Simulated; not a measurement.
We consider fcc Pb, described by PBE (PAW).

A relaxed, unreconstructed slab of the (100) face has 6 atoms, two equal faces of 12.711 Å² each and an energy of -71438.0117 eV. A bulk cell of 2 atoms with the same orientation and in-plane k mesh has -23812.8317 eV. Energies are extrapolated to zero smearing.

Run with plane-wave cutoff 500 eV, 16×16×1 k mesh (along the axes of the cell as run), Fermi–Dirac smearing 0.1 eV, scalar-relativistic PAW data made under PBE.

Worked out: γ = (E_slab − N E_bulk per atom)/2A = [-71438.0117 − 6 × (-23812.8317/2)]/(2 × 12.711) = 0.0190 eV/Å². With 16.022 J/m² per eV/Å² this is 0.30 J/m², or 0.24 eV per surface cell and face.

The program is a quantum-chemistry and plane-wave code.
